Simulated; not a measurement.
Start from `C=C(C=N)OC` and change one atom or group to get `C=C(N)OC`.

PBE0-D4/def2-TZVP geometries, multiplicity 1. Each molecule was computed in one conformer, which needn't be the lowest.

```tsv
property	`C=C(C=N)OC`
LUMO energy (B3LYP/def2-TZVPP) / eV	-1.57
HOMO–LUMO gap (B3LYP/def2-TZVPP) / eV	5.80
size of the dipole moment (PBE/def2-TZVPP) / D	2.70
HOMO energy (ωB97M-V/def2-TZVPP) / eV	-9.77
LUMO energy (PBE0/def2-TZVPP) / eV	-1.34
HOMO–LUMO gap (ωB97M-V/def2-TZVPP) / eV	10.57
```

Give the same properties after the change, and the shifts. (An estimate is asked.)

The program gave:
| property | `C=C(N)OC` | shift |
| --- | --- | --- |
| LUMO energy (B3LYP/def2-TZVPP) / eV | 0.84 | 2.41 |
| HOMO–LUMO gap (B3LYP/def2-TZVPP) / eV | 6.47 | 0.67 |
| size of the dipole moment (PBE/def2-TZVPP) / D | 1.08 | -1.62 |
| HOMO energy (ωB97M-V/def2-TZVPP) / eV | -8.08 | 1.69 |
| LUMO energy (PBE0/def2-TZVPP) / eV | 1.20 | 2.54 |
| HOMO–LUMO gap (ωB97M-V/def2-TZVPP) / eV | 10.71 | 0.14 |

With PBE0 the HOMO rises by 1.75 eV and the LUMO rises by 2.54 eV, so the gap widens by about 0.79 eV. PBE moves the HOMO by 1.48 eV and ωB97M-V by 1.69 eV. The zero-point energy changes by -12.6 kJ/mol with -3 modes. Dipoles are sizes alone; their direction can turn.

B3LYP here is the variant with VWN-RPA as its local correlation; programs differ in this.

Positive LUMOs are unbound, so they and the gaps depend on the basis.

Wall-clock times of runs on species here (12 to 13 atoms): PBE0-D4/def2-TZVPP single point (2 runs), 3.3 to 4 s each; B97M-V/def2-TZVPP single point (2 runs), 11 to 13 s each; PBE0-D4/def2-TZVP relaxation (2 runs), 45 to 50 s each; PBE0-D4/def2-TZVP vibrational analysis (2 runs), 3.6 to 3.8 min each. They ran on 4 threads of Arm Neoverse N1 or Arm Neoverse V1. The hosts were shared with other jobs. The program was a development build.
